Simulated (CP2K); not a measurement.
**CH4Si (SMILES C[SiH]) at GFN2-xTB**

Aim: the energy change on altering one bond length of CH4Si at GFN2-xTB, from 2 runs. 

The results are computed with CP2K 2026.2.

5 further runs of the same task are left out: 1 that didn't finish, 4 set aside as unsound or not needed.

## Step 1: The structure to begin with

The species is CH4Si (6 atoms), meant as a singlet with charge 0. As SMILES, `C[SiH]`. Geometry: relaxed at PBE0-D4/def2-TZVP.

Bond lengths: C1–Si2 1.892 Å, C1–H3 1.098 Å, C1–H4 1.091 Å, C1–H5 1.098 Å, Si2–H6 1.531 Å. Angles: C1–Si2–H6 94.2°, Si2–C1–H3 109.7°, Si2–C1–H4 113.8°, Si2–C1–H5 109.5°, H3–C1–H4 109.0°, H3–C1–H5 105.5°, H4–C1–H5 109.0°.

## Step 2: The energy at GFN2-xTB

gas.inp

```
&GLOBAL
   PROJECT gas
   RUN_TYPE ENERGY
   PRINT_LEVEL MEDIUM
&END GLOBAL

&FORCE_EVAL
   METHOD Quickstep
   &DFT
      &QS
         METHOD XTB
         EPS_DEFAULT 1.0E-10
         &XTB
            GFN_TYPE TBLITE
            &TBLITE
               METHOD GFN2
            &END TBLITE
            CHECK_ATOMIC_CHARGES F
         &END XTB
      &END QS
      &POISSON
         PERIODIC NONE
         POISSON_SOLVER ANALYTIC
      &END POISSON
      &SCF
         SCF_GUESS ATOMIC
         EPS_SCF 1.0E-07
         MAX_SCF 150
         ADDED_MOS 2
         &DIAGONALIZATION
            ALGORITHM STANDARD
         &END DIAGONALIZATION
         &MIXING
            METHOD DIRECT_P_MIXING
            ALPHA 0.4
         &END MIXING
         &SMEAR ON
            METHOD FERMI_DIRAC
            ELECTRONIC_TEMPERATURE [K] 300
         &END SMEAR
      &END SCF
      &PRINT
         &MOMENTS
            PERIODIC F
            REFERENCE COM
            MAX_MOMENT 1
         &END MOMENTS
         &MO ON
            ENERGIES T
            OCCUPATION_NUMBERS T
            NDIGITS 6
            &EACH
               QS_SCF 0
            &END EACH
            ADD_LAST NUMERIC
         &END MO
         &HIRSHFELD OFF
         &END HIRSHFELD
      &END PRINT
   &END DFT
   &SUBSYS
      &CELL
         ABC 12.1 12.9 12.5
         PERIODIC NONE
      &END CELL
      &COORD
         C     -0.093500    -0.366000    -0.370300
         Si     0.917300     0.209800     1.122300
         H     -1.156900    -0.410100    -0.102200
         H      0.215000    -1.335600    -0.763000
         H     -0.024000     0.382000    -1.170800
         H      0.142200     1.520000     1.284000
      &END COORD
      &TOPOLOGY
         &CENTER_COORDINATES
         &END CENTER_COORDINATES
      &END TOPOLOGY
   &END SUBSYS
&END FORCE_EVAL
```

On the command line:

```console
$ OMP_NUM_THREADS=1 cp2k.psmp gas.inp > gas.out
```

Log:

```text
CP2K| version string:                                       CP2K version 2026.2
[...]
 GLOBAL| Method name                                                        CP2K
[...]
 GLOBAL| Run type                                                         ENERGY
[...]
                             - Atoms:                                          6
[...]
                             - Spherical basis functions:                     17
[...]
 Number of electrons:                                                         12
[...]
  *** SCF run converged in    14 steps ***
[...]
  Fermi energy:                                                -0.26392343312293
[...]
 TB_DIPOLE| Moment [Debye]          1.26341564      -0.32237567       1.08966405
 TB_DIPOLE| Derivative [a.u.]       0.00000000       0.00000000       0.00000000
[...]
 ENERGY| Total FORCE_EVAL ( QS ) energy [hartree]             -5.830195207906719
[...]
```

Run time: 0.95 s. Hardware: 1 thread of AMD EPYC 9R45 (Zen 5), shared host; peak memory 0.19 GiB.

## Step 3: The distorted shape at the same level

mol.inp

```
&GLOBAL
  PROJECT mol
  RUN_TYPE ENERGY
  PRINT_LEVEL MEDIUM
&END GLOBAL

&FORCE_EVAL
  METHOD QS
  &DFT
    &QS
      METHOD XTB
      EPS_DEFAULT 1.0E-10
      &XTB
        GFN_TYPE TBLITE
        &TBLITE
          METHOD GFN2
        &END TBLITE
        CHECK_ATOMIC_CHARGES F
      &END XTB
    &END QS
    &POISSON
      PERIODIC NONE
      POISSON_SOLVER ANALYTIC
    &END POISSON
    &SCF
      SCF_GUESS ATOMIC
      EPS_SCF 1.0E-07
      MAX_SCF 150
      ADDED_MOS 2
      &DIAGONALIZATION
        ALGORITHM STANDARD
      &END DIAGONALIZATION
      &MIXING
        METHOD DIRECT_P_MIXING
        ALPHA 0.4
      &END MIXING
      &SMEAR ON
        METHOD FERMI_DIRAC
        ELECTRONIC_TEMPERATURE [K] 300
      &END SMEAR
    &END SCF
    &PRINT
      &MOMENTS
        PERIODIC F
        REFERENCE COM
        MAX_MOMENT 1
      &END MOMENTS
      &MO ON
        ENERGIES T
        OCCUPATION_NUMBERS T
        NDIGITS 6
        &EACH
          QS_SCF 0
        &END EACH
        ADD_LAST NUMERIC
      &END MO
      &HIRSHFELD OFF
      &END HIRSHFELD
    &END PRINT
  &END DFT
  &SUBSYS
    &CELL
      ABC 13.4 12.9 12.5
      PERIODIC NONE
    &END CELL
    &COORD
      C      1.182545    -0.313081    -0.692011
      Si     2.193345     0.262719     0.800589
      H     -1.156900    -0.410100    -0.102200
      H      1.491045    -1.282681    -1.084711
      H      1.252045     0.434919    -1.492511
      H      1.418245     1.572919     0.962289
    &END COORD
    &TOPOLOGY
      &CENTER_COORDINATES
      &END CENTER_COORDINATES
    &END TOPOLOGY
  &END SUBSYS
&END FORCE_EVAL
```

On the command line:

```console
$ OMP_NUM_THREADS=1 cp2k.psmp mol.inp > mol.out
```

Log:

```text
CP2K| version string:                                       CP2K version 2026.2
[...]
 GLOBAL| Method name                                                        CP2K
[...]
 GLOBAL| Run type                                                         ENERGY
[...]
                             - Atoms:                                          6
[...]
                             - Spherical basis functions:                     17
[...]
 Number of electrons:                                                         12
[...]
  *** SCF run converged in    36 steps ***
[...]
  Fermi energy:                                                -0.32329128051901
[...]
 TB_DIPOLE| Moment [Debye]          3.71175484       0.31800121       1.24268176
 TB_DIPOLE| Derivative [a.u.]       0.00000000       0.00000000       0.00000000
[...]
 ENERGY| Total FORCE_EVAL ( QS ) energy [hartree]             -5.686977899564153
[...]
```

Wall time 0.97 s (1 thread of AMD EPYC 9R45 (Zen 5), shared host); peak memory 0.19 GiB.

## Step 4: What came out

Level: GFN2-xTB.

```
                                                         quantity         value
                                        first shape: total energy   -5.83020 Eh
           first shape: dipole moment (from atomic charges alone)        1.70 D
                                         first shape: HOMO energy      -8.58 eV
                                         first shape: LUMO energy      -6.27 eV
                                       first shape: HOMO–LUMO gap       2.31 eV
                                   first shape: dispersion energy  -6.03 kJ/mol
                                    distorted shape: total energy   -5.68698 Eh
       distorted shape: dipole moment (from atomic charges alone)        3.93 D
                                     distorted shape: HOMO energy      -9.24 eV
                                     distorted shape: LUMO energy      -8.35 eV
                                   distorted shape: HOMO–LUMO gap       0.89 eV
                               distorted shape: dispersion energy  -7.68 kJ/mol
energy change with the C1–H3 bond stretched from 1.098 to 2.415 Å      3.897 eV
```

**Reading.** One bond (distorted shape) is far stretched, which a spin-restricted single reference describes badly. With the C1–H3 bond stretched from 1.098 to 2.415 Å the energy rises by 3.90 eV (376 kJ/mol). The first shape isn't relaxed at this level, so the change isn't measured from a minimum. A restricted reference can't describe the breaking bond well at this length. The dipole (first shape) comes from point charges on the atoms alone, without atomic dipoles, so it is partial. The dipole (distorted shape) comes from point charges on the atoms alone, without atomic dipoles, so it is partial.
